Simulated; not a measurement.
Cartesian coordinates (Å):
SMILES: [C@H]12[C@H](C1)C2
```xyz
10

C     -0.0542    -0.9828     1.2847
C     -1.0732     0.1027     1.2441
C     -2.1758    -0.6554     0.5901
C     -1.4459    -1.2264     1.7561
H      0.2770    -1.4351     0.3519
H      0.7157    -0.9063     2.0438
H     -1.0857     1.0602     1.7336
H     -2.0136    -1.0816    -0.3981
H     -3.1860    -0.3043     0.7664
H     -1.8083    -1.5165     2.7261
```
Charge 0, multiplicity 1.

Calculation: frozen-core CCSD(T)/cc-pVQZ // CAM-B3LYP-D3(BJ)/def2-TZVP.

| Property | Value |
|---|---|
| HF energy | -154.93522 Ha |
| MP2 correlation energy | -0.70899 Ha |

### Question
Estimate the CCSD correlation energy, the (T) correction, the total energy and the T1 diagnostic.

### Answer

```yaml
CCSD correlation energy: -0.72841 Ha
"(T) correction": -0.03409 Ha
CCSD(T) total energy: -155.69773 Ha
T1 diagnostic: 0.008
```
